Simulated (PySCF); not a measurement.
# Dipole moment and polarisability of cyclobutanemethanol

Cyclobutanemethanol, C₅H₁₀O.
Cartesian coordinates in Å at the GFN2-xTB, normal-mode sample at 300 K level; atoms count from 1:
```xyz
16
C5H10O angstrom
O     -2.462   -0.623   -0.787
C     -1.541   -0.414    0.329
C     -0.301    0.428    0.080
C      0.815    0.184    1.112
C      1.804    0.026   -0.113
C      0.642    0.138   -1.071
H     -2.898    0.198   -0.951
H     -1.088   -1.431    0.481
H     -1.988   -0.103    1.238
H     -0.630    1.505   -0.029
H      0.970    0.980    1.866
H      0.710   -0.813    1.574
H      2.606    0.813   -0.271
H      2.340   -0.916   -0.147
H      0.377   -0.791   -1.609
H      0.608    0.810   -1.911
```

Level: CAM-B3LYP/def2-SVPD (PySCF), static field, nuclei fixed, core orbitals frozen in the response. The polarisability tensor in these axes (au):

```
x   70.78  0.97  1.65
y    0.97 57.44 -0.08
z    1.65 -0.08 63.29
```

Task: What are the eigenvalues, a third of the trace, and Δα (Δα² = ½Σ(αi − αj)² over the three pairs)?

Result: Principal values 57.37, 62.96 and 71.19 au; mean 63.84 au = 9.46 Å³ = 10.53 × 10⁻⁴⁰ C²·m²/J; Δα = 12.05 au (19 % of the mean).

Task: What is the dipole moment, and where does it point?

Result: (0.53, 1.50, 0.79) D, 1.77 D in size, pointing from the negative to the positive side. Measured along this direction, the outermost atoms are O1 at the negative end and H11 at the positive end.

Task: Rayleigh depolarisation ratio (linearly polarised light, static tensor)?

Result: ρ = 3Δα²/(45ᾱ² + 4Δα²) = 435.5/(183401 + 580.7) = 0.00237.

Task: Orientational against electronic polarisability at 298 K (dilute gas, rigid molecules)?

Result: In Gaussian units μ²/3kT = 25.50 Å³ against 9.46 Å³, a ratio of 2.70; the Debye molar polarisation (4π/3)N_A(α + μ²/3kT) is 88.2 cm³/mol, leaving out the vibrational part.

Task: Molar refractivity from α?

Result: Lorentz–Lorenz: R = (4π/3)N_A α = 2.5225 cm³/(mol·Å³) × 9.46 Å³ = 23.9 cm³/mol, in the limit of long wavelengths.

Task: What are the principal values of the traceless quadrupole moment, Θ = ½Σq(3rr − r²1), about the centre of nuclear charge?

Result: -8.65, 1.40, 7.25 D·Å. The values depend on the origin, since the dipole doesn't vanish. The electronic extent ⟨r²⟩ about the same centre is 674 bohr², a root-mean-square distance of 1.98 Å for the 48 electrons.

This is a thermally displaced structure (GFN2-xTB, normal-mode sample at 300 K), isolated molecule.

Run time: the TDDFT CAM-B3LYP/def2-SVPD run behind this (16 atoms in its input) took 29 s of wall time on one thread (processor not recorded).
